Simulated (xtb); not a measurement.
xtb input:

```bash
xtb mol.xyz --gfn 2 --ohess tight --chrg -1 --uhf 0
```
mol.xyz:
```
9

H      0.01724592     0.24931333     2.27349310
N      0.00481304     0.21272396     1.20311503
C     -0.03733703     1.36756315     0.40616132
C     -0.01927162    -0.86444107     0.43483747
C     -0.01446612     0.90378656    -0.90098042
C     -0.00954493    -0.45602906    -0.85408646
H     -0.01827790    -1.87231546     0.88190263
H     -0.03689298     1.62098481    -1.77273748
H     -0.03548188    -1.08697969    -1.74046241
```

**Question.** Which total energy does the run end on?

**Answer.** -13.60340 Eh (GFN2-xTB).

It need not be the lowest isomer of its formula. Whether it binds its extra electron was not tested at this geometry.
